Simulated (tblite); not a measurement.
Compound: C3H7NO2.
Z-matrix (Å and degrees, GFN2-xTB geometry), rows numbered from 1:
```
C 
C   1  1.5233
C   2  1.5234  1  111.90
N   2  1.4864  1  108.02  3  -118.75
O   4  1.2070  2  117.26  1  -119.43
O   4  1.2061  2  117.30  1    60.58
H   1  1.0877  2  109.83  3    60.48
H   1  1.0877  2  110.89  3  -179.16
H   1  1.0863  2  109.80  3   -59.15
H   2  1.0938  1  111.14  3   125.02
H   3  1.0863  2  109.82  1    59.21
H   3  1.0878  2  109.76  1   -60.42
H   3  1.0878  2  110.92  1   179.24
```

All values are computed: GFN2-xTB (tblite) harmonic vibrations without scaling, gas phase. Errors from tens to a few hundred cm⁻¹ against measured bands are possible. One conformer, not necessarily the lowest.

Question: How many normal modes are there?

Answer: 13 atoms, non-linear: 3N − 6 = 33.

Question: What is the point group of the computed structure, and how do the modes divide by symmetry?

Answer: Cs. The vibrations span 19 a′ + 14 a″.

Question: How many distinct wavenumbers does the calculation give?

Answer: 33: Cs has no degenerate species.

Question: How many fundamentals are allowed in the infrared by symmetry?

Answer: 33 of 33: in Cs every mode is allowed. All fundamentals are allowed in the Raman spectrum.

Question: Which of the modes above 1550 cm⁻¹ are stretches that can be named?

Answer: sp3 C–H 2973, 3043, 3046, 3048, 3052, 3056, 3060; not assigned to one kind of bond 1706 cm⁻¹.

Question: How are the modes spread over the spectrum?

Answer: 2 under 200 cm⁻¹; 5 from 200 to 600 cm⁻¹; 6 from 600 to 1000 cm⁻¹; 12 from 1000 to 1550 cm⁻¹; 1 from 1550 to 2000 cm⁻¹; 7 above 2600 cm⁻¹.

Question: How far is the lowest real mode excited at 200 K, as a harmonic oscillator?

Answer: θ = hcν̃/k = 41 K for 28.5 cm⁻¹, so N1/N0 = 0.81 and ⟨v⟩ = 1/(exp(θ/T) − 1) = 4.4.

Run on one thread of an x86-64 server, no GPU, shared host. This covers the Hessian and the dipole derivatives.
